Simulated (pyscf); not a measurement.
Elementary routes open to H₃C–Al(CH₃)–NH₂ + H• in the gas phase (doublet surface):
A. CH₄ + [H₃C–Al–NH₂]• (Al–C broken; C–H formed)
B. [H₃C–Al(CH₃)–NH]• + H₂ (H–N and a methyl C–H broken; H–H and a new C–H formed: the incoming H replaces a methyl H, which takes the H from N)

PySCF, gas phase, ωB97X-D3(BJ)/def2-SVP geometries.

### Question
Rank the routes by free-energy barrier at 900 K, lowest first, for ωB97M-D3(BJ)/def2-TZVP energies (ideal gas, 1 atm, RRHO with modes under 100 cm⁻¹ raised to 100, one conformer, R ln 2 for chiral ones without a mode under 150 cm⁻¹).

### Answer
B (147.4 kJ/mol), A (191.8 kJ/mol)

Route B is the fastest of these, ahead of the next by 44.4 kJ/mol. The most stable products are those of A (ΔG = -97.7 kJ/mol), whose barrier is 44.4 kJ/mol higher: the kinetic and the thermodynamic product differ. At 298 K B is still the fastest. Only these routes are compared, and direct abstraction of an H from N by the incoming H is not among them; each barrier is that of the saddle found, and lower ones may exist.
